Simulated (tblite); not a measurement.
C₃H₇S (charge -1).
Numbering: `[CH3:1][CH:2]([CH3:3])[S-:4]` (hydrogens: H5, H6, H7 on C1; H8 on C2; H9, H10, H11 on C3)

Computed with GFN2-xTB (tblite), gas phase: Langevin dynamics at 400 K from the optimised GFN2-xTB geometry, time step 0.5 fs, friction 0.01 fs⁻¹, 2000 steps. The instantaneous temperature is 2·E(kin)/(3Nk) with all 3N coordinates.

```
t (fs)  T (K)  E(pot) above start (eV)  C1–C2 (Å)  C2–C3 (Å)  C2–S4 (Å)  C1–H5 (Å)
     0    351                    0.000      1.528      1.528      1.812      1.089
    25    207                    0.310      1.524      1.531      1.807      1.046
    50    222                    0.315      1.555      1.495      1.819      1.077
    75    275                    0.248      1.530      1.555      1.788      1.101
   100    355                    0.316      1.498      1.501      1.914      1.094
   125    268                    0.396      1.568      1.490      1.825      1.114
   150    355                    0.351      1.526      1.534      1.812      1.092
   175    352                    0.423      1.507      1.586      1.802      1.047
   200    319                    0.555      1.534      1.499      1.850      1.141
   225    264                    0.442      1.554      1.526      1.769      1.149
   250    348                    0.324      1.514      1.526      1.829      1.060
   275    363                    0.279      1.498      1.510      1.841      1.052
   300    463                    0.341      1.508      1.542      1.822      1.116
   325    328                    0.530      1.546      1.584      1.798      1.133
   350    382                    0.428      1.583      1.543      1.838      1.096
   375    327                    0.573      1.544      1.468      1.760      1.105
   400    592                    0.360      1.557      1.541      1.829      1.152
   425    387                    0.729      1.563      1.532      1.796      1.114
   450    445                    0.509      1.494      1.500      1.907      1.007
   475    550                    0.518      1.588      1.515      1.773      1.016
   500    437                    0.562      1.561      1.505      1.849      1.131
   525    422                    0.509      1.596      1.478      1.792      1.167
   550    415                    0.374      1.570      1.578      1.898      1.138
   575    382                    0.571      1.454      1.599      1.785      1.037
   600    458                    0.461      1.510      1.583      1.853      1.043
   625    470                    0.514      1.547      1.491      1.779      1.136
   650    464                    0.451      1.590      1.569      1.843      1.144
   675    389                    0.485      1.560      1.505      1.847      1.080
   700    374                    0.465      1.526      1.511      1.823      1.070
   725    384                    0.438      1.549      1.579      1.810      1.133
   750    367                    0.392      1.466      1.512      1.822      1.110
   775    324                    0.416      1.528      1.517      1.857      1.097
   800    409                    0.408      1.585      1.590      1.722      1.069
   825    399                    0.488      1.537      1.517      1.837      1.117
   850    532                    0.679      1.623      1.496      1.766      1.124
   875    563                    0.619      1.536      1.533      1.879      1.055
   900    492                    0.404      1.455      1.566      1.790      1.096
   925    319                    0.613      1.513      1.541      1.860      1.148
   950    445                    0.367      1.551      1.545      1.777      1.098
   975    330                    0.601      1.537      1.593      1.855      1.052
  1000    577                    0.378      1.514      1.503      1.825      1.092
```

Q: From 500 fs on, how do temperature and potential energy compare with equipartition?

A: The mean temperature of these 21 frames is 426 K against the target 400 K, and the mean potential energy 0.49 eV against 27 × kT/2 = 0.47 eV for 27 classical harmonic modes. For 11 atoms in a canonical ensemble the temperature itself scatters by T·√(2/(3N)) = 98 K; here its standard deviation is 71 K. The whole run lasts only 10 friction times of 100 fs, so these averages carry a wide statistical error.

Q: What are the kinetic and total energies of the listed frame with the highest potential energy?

A: The one at 425 fs, 0.729 eV above the start. Its kinetic energy is 3NkT/2 = 0.551 eV at 387 K, so the sum is 1.28 eV; over the listed frames the sum runs from 0.50 to 1.43 eV, since the thermostat adds and removes energy.

Q: How much do the listed bonds fluctuate from 500 fs on?

A: 
```tsv
bond	at the start (Å)	mean (Å)	standard deviation (Å)
C1–C2	1.528	1.538	0.043
C2–C3	1.528	1.539	0.038
C2–S4	1.812	1.822	0.042
C1–H5	1.089	1.102	0.037
```

The motion is classical and holds no zero-point motion.

What follows is the cost of the whole dynamics run. The run took 5.7 s of wall time on one thread of an Intel Xeon Platinum 8488C, on a shared host, and the process peaked at 0.18 GiB of memory.
